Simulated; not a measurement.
A set of cells, compared by their volume per atom.

Cell A: Ti (hcp, P6₃/mmc), 2 atoms in the cell; spin state with PBE: run without spin, k-point mesh 24×24×14 on the run's own vectors.
```yaml
crystal:
  lattice:
    - [2.93958, 0.00000, 0.00000]
    - [-1.46979, 2.54575, 0.00000]
    - [0.00000, 0.00000, 4.65366]
  atoms:
    - { symbol: Ti, position: [0.33333, 0.66667, 0.25000] }
    - { symbol: Ti, position: [0.66667, 0.33333, 0.75000] }
```

Cell B: Ti (P6/mmm), 3 atoms in the cell; this is a cell whose start was taken from, or built on, an entry of a structure database, and that this text hasn't matched to a measured one; spin state with PBE: run without spin, k-point mesh 22×18×18 on the run's own vectors.
```
Ti
1.0
    0.00000     0.00000     2.83276
    4.58071     0.00000     0.00000
   -2.29036     3.96702     0.00000
Ti
3
Direct
  0.00000   0.00000   0.00000
  0.50000   0.33333   0.66667
  0.50000   0.66667   0.33333
```

Cell C: Ti (bcc, Im-3m), 1 atom in the cell; spin state with PBE: run without spin, k-point mesh 26×26×26 on the run's own vectors.
```xyz
1
Lattice="-1.6298 1.6298 1.6298 1.6298 -1.6298 1.6298 1.6298 1.6298 -1.6298" Properties=species:S:1:pos:R:3 pbc="T T T"
Ti     0.0000     0.0000     0.0000
```

Computed with an electronic-structure code (plane waves, PAW), its PAW set soft_1. Each column's cells are at rest at that level. No structure search was made; lower ones may exist. The meshes named are those of the closing points.

Values (Å³):

| cell | PBE | r2SCAN (own geometry) |
|---|---|---|
| A | 17.41 | 17.33 |
| B | 17.16 | 17.03 |
| C | 17.32 | 17.27 |

With PBE the value is lowest for B and highest for A. With r2SCAN (own geometry) the value is lowest for B and highest for A.

The program is a quantum-chemistry and plane-wave code.
